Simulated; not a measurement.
Elastic constant C44 (GPa) of solids drawn from the class of oxides, at two levels: PBE (PAW), and PBE0 (PAW).

```csv
solid,PBE,PBE0
rutile SnO₂,84.6,102
rock-salt CaO,75.7,81.1
rock-salt BaO,35.6,37.2
cubic perovskite BaZrO₃,83.5,93.3
rock-salt MgO,141,156
stishovite (SiO2),227,257
rock-salt SrO,54.4,57.4
cubic perovskite KTaO₃,98.3,110
cubic perovskite BaHfO₃,89.7,98.9
rutile TiO₂,115,133
```

From PBE to PBE0, the relative shift is smallest in rock-salt BaO and largest in rutile SnO₂.

Over all 10 rows PBE0 is the larger in 10.

The program's runs of these crystals have no spin polarisation.

Spin–orbit coupling is left out, also for the solids with elements from indium on (rutile SnO2, rock-salt BaO, cubic perovskite BaZrO3, cubic perovskite KTaO3, cubic perovskite BaHfO3); its size isn't shown.

Each level is taken at its own relaxed cell. The program's density-functional and Hartree–Fock values are scalar-relativistic unless marked +SOC, with PAW data made under PBE.
